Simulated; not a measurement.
Input for the program: R-CCSD(T)/aug-cc-pVDZ on H2O (SMILES O) with ghost functions, monomers drawn apart or pushed together.

Input:
```yaml
crystal:
  periodic: [false, false, false]
  atoms:
    - {symbol: O, position_ang: [-0.16628494, 0.15741718, 0.82802201]}
    - {symbol: H, position_ang: [0.75648328, -0.03766400, 1.03932364]}
    - {symbol: H, position_ang: [-0.13800862, 0.95276753, 0.28652938]}
basis:
  gaussian:
    orbitals: aug-cc-pVDZ
    ghost_atoms:
      - {symbol: C, position_ang: [2.08344312, -0.21604095, 5.63950476]}
      - {symbol: Br, position_ang: [3.81262670, -0.35913655, 4.71614477]}
      - {symbol: H, position_ang: [2.15664667, 0.61867705, 6.32725280]}
      - {symbol: H, position_ang: [1.92414405, -1.15045504, 6.16538557]}
      - {symbol: H, position_ang: [1.33377881, -0.04936506, 4.87383126]}
magnetization: {spin_polarized: false}
correlation: {method: ccsd_t, electrons: outside_noble_gas}
scf: {lower_state_search: off}
```

Output:

```
WARN dft: RAYON_NUM_THREADS=1 ignored (pool sized by the plan → 1); use --threads N
Functional definition: HF
these checks for a lower state are left out or cut short: stability, starts, cluster_reference, orbital_swaps, neighbouring_geometries, increment
integrals: 0.21 GiB planned
962 factors; integrals over basis functions are off by at most 9.7e-4 eV
mean field: 0.18 GiB planned
mean field evaluation 1: about -2067.3101 eV, gradient 3.3e1 eV
mean field evaluation 2: about -2067.3094 eV, gradient 3.3e1 eV
mean field evaluation 4: about -2069.1715 eV, gradient 1.5e0 eV
mean field evaluation 8: about -2069.1792 eV, gradient 5.9e-4 eV
mean field -2069.17924399 eV, -76.0409346766 hartree, gradient 2.0e-6 eV, S^2 0.000000; 0 other end points of the search recorded, 0 dependent functions left out
1 core orbitals not correlated
reference -2069.17924399 eV, -76.0409346766 hartree; 4, 4 occupied and 122, 122 virtual orbitals, 962 factors
second order -5.98621332 eV of doubles, -0.00000000 eV of singles
coupled cluster: 0.61 GiB planned
cycle   1  -6.04247108 eV  change   -5.6e-2 eV  update   5.2e-2
cycle   2  -6.16322914 eV  change   -1.2e-1 eV  update   1.4e-2
cycle   3  -6.19938301 eV  change   -3.6e-2 eV  update   7.1e-3
cycle   4  -6.19695192 eV  change    2.4e-3 eV  update   1.2e-3
cycle   5  -6.19660264 eV  change    3.5e-4 eV  update   4.5e-4
cycle   6  -6.19674178 eV  change   -1.4e-4 eV  update   1.2e-4
cycle   7  -6.19670634 eV  change    3.5e-5 eV  update   4.3e-5
cycle   8  -6.19669103 eV  change    1.5e-5 eV  update   1.3e-5
cycle   9  -6.19668964 eV  change    1.4e-6 eV  update   4.8e-6
perturbative correction -0.14328013 eV, -0.0052654476 hartree
Total energy: -2075.51921376 eV, -76.2739242682 hartree
Checks for a lower state left out: stability, starts, cluster_reference, orbital_swaps, neighbouring_geometries, increment
```

Self-consistency was reached.

Cost: around 12 core-seconds (rough).
